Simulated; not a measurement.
`C/C(Cl)=C\O` + H₂ → `C=C(C)Cl` + H₂O at 700 K and 1 bar (hydrogenolysis of a C–O bond).

Program: an electronic-structure code. Geometries: PBE0-D4/def2-TZVP. ΔE: electronic, gas phase. CCSD(T)/CBS adds triple-zeta CCSD(T) − MP2 to the extrapolated MP2 energy (def2 sets, frozen cores). This one scheme is used for every species. One conformer a species, not always the lowest.

```csv
species,CCSD(T)/CBS energy (Eh),H − E (kJ/mol),S (J/(mol·K))
`C/C(Cl)=C\O`,-652.09230,268.4,426.6
H₂,-1.17544,46.8,155.3
`C=C(C)Cl`,-576.92662,244.2,381.2
H₂O,-76.37941,80.5,218.4
```

H − E and S are ideal-gas, rigid-rotor, harmonic terms from PBE0-D4/def2-TZVP, for one conformer and one mirror image of each species. For small species the MP2-based limit differs from directly extrapolated CCSD(T) by up to some mEh (0.8 for H₂); such offsets cancel only in part. 1 Eh = 2625.50 kJ/mol, R = 8.31446 J/(mol·K).

Question: By hand: ΔE, ΔH, ΔS and ΔG.

Answer: ΔE = (-576.92662) + (-76.37941) − (-652.09230) − (-1.17544) = -0.03829 Eh = -100.5 kJ/mol. Δ(H − E) = 244.2 + 80.5 − 268.4 − 46.8 = 9.5, so ΔH = -91.0 kJ/mol. ΔS = 381.2 + 218.4 − 426.6 − 155.3 = 17.7 J/(mol·K). ΔG = -91.0 − 700 × (17.7)/1000 = -103.4 kJ/mol.

Question: By hand: the equilibrium constant, and the temperature at which ΔG would vanish if ΔH and ΔS stayed fixed.

Answer: log₁₀ K = −ΔG/(RT ln 10) = 7.7. ΔH and −TΔS have one sign here, so there is no such temperature.

ΔH outweighs TΔS. A doubt of 5 kJ/mol in ΔE shifts log₁₀ K by 0.4 here. Other conformers and mirror images would add mixing entropy, several J/(mol·K) or more a flexible species. These are equilibria of isolated gas molecules and say nothing of rates. Largest T1 diagnostic: 0.011 (customary marks: 0.02 for closed shells, 0.045 for open ones).

Wall-clock times of runs on species here (2 to 10 atoms): PBE0-D4/def2-TZVP relaxation (4 runs), 0.15 to 18 s each; PBE0-D4/def2-TZVP vibrational analysis (4 runs), 0.15 s to 2 min each. They ran on 2 to 4 threads of Arm Neoverse V2 or Intel Xeon Platinum 8259CL (where recorded). Some hosts were shared, and the program was a development build.
